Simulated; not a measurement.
Two isomers of C4H8O: A = `C/C=C\OC`, B = `CC1COC1`.

Isolated molecules relaxed with PBE0-D4/def2-TZVP; ΔE leaves out vibrations. CCSD(T)/CBS is the MP2 limit (def2-TZVPP, def2-QZVPP) plus CCSD(T) − MP2 in def2-TZVPP, frozen cores. DFT in def2-TZVPP. B3LYP here is the variant with VWN-RPA as its local correlation; programs differ in this. Each species was taken in one conformer, which may not be the lowest.

Problem. Which isomer does CCSD(T)/CBS put lower? Give the gap. (Estimate.)

Solution. The calculation gave: A, by 12.7 kJ/mol.

Problem. Give E(B) − E(A) in kJ/mol with B3LYP-D4, CCSD(T)/def2-TZVPP, HF/def2-TZVPP, CCSD/def2-TZVPP, B2PLYP, r2SCAN-D4, MP2/def2-TZVPP. (Estimate.)

Solution. The calculation gave: B3LYP-D4 27.9, CCSD(T)/def2-TZVPP 11.0, HF/def2-TZVPP 25.0, CCSD/def2-TZVPP 9.5, B2PLYP 23.5, r2SCAN-D4 19.3, MP2/def2-TZVPP 7.3. None reverses the order clearly.

Largest T1 diagnostic: 0.011.

From PBE to PBE0 (25 % exact exchange), in def2-TZVPP and without D4, E(B) − E(A) moves by −9.6 kJ/mol. The D4 term adds −3.3 kJ/mol with B3LYP and −1.6 kJ/mol with PBE0; it sums over pairs of atoms, weighted by their polarisabilities, and B3LYP, whose exchange is more repulsive, gets the larger term.

Wall times of runs on species here (13 atoms): PBE0-D4/def2-TZVPP single point (2 runs), 0.9 to 2.1 s each; r2SCAN-D4/def2-TZVPP single point (2 runs), 1.4 to 3.9 s each; MP2/def2-QZVPP single point (2 runs), 8 to 21 s each; CCSD(T)/def2-TZVPP single point (2 runs), 50 s to 2.5 min each. They ran on 4 threads of AMD EPYC 9R45 or Arm Neoverse V2. The hosts were shared, and the program was a development build.
